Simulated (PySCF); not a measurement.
Lewis adducts of In(Cl)3. Isolated molecules, 0 K electronic values unless said otherwise. One relaxed conformer stands for each flexible species; it need not be the lowest. Strings in code marks are SMILES.

The T1 excitation (TDA) from two functionals at the same geometries (B3LYP-D3(BJ)/def2-SVP), both in PySCF: PBE-D3(BJ)/def2-TZVP and B3LYP-D3(BJ)/def2-TZVP. B3LYP has the VWN-RPA correlation part, as in Gaussian. Excitations are Tamm–Dancoff values on a coarser integration grid. The basis has no diffuse functions, so Rydberg states are missing or too high.

| species | PBE-D3(BJ)/def2-TZVP (eV) | B3LYP-D3(BJ)/def2-TZVP (eV) |
|---|---|---|
| free Lewis acid (`[Cl][In]([Cl])[Cl]`) | 3.74 | 4.18 |
| adduct with NH3 ([In(Cl)3(NH3)]) | 4.25 | 4.75 |
| adduct with N(CH3)3 ([In(Cl)3(N(CH3)3)]) | 4.31 | 4.81 |
| free base N(CH3)3 (`CN(C)C`) | 5.00 | 5.55 |
| adduct with O(CH3)2 ([In(Cl)3(O(CH3)2)]) | 4.15 | 4.66 |
| free base O(CH3)2 | 6.23 | 6.88 |
| adduct with pyridine ([In(Cl)3(pyridine)]) | 3.64 | 4.27 |
| free base pyridine (`c1ccncc1`) | 3.72 | 4.11 |
| adduct with CH3CN ([In(Cl)3(CH3CN)]) | 4.22 | 4.72 |
| adduct with CH3OH ([In(Cl)3(CH3OH)]) | 4.12 | 4.59 |

Over these rows, drawn at random from the members with no instability flagged (it was tested for open shells, ions and some series alone), PBE minus B3LYP-D3(BJ): mean -0.51 eV, from -0.64 eV to -0.39 eV.
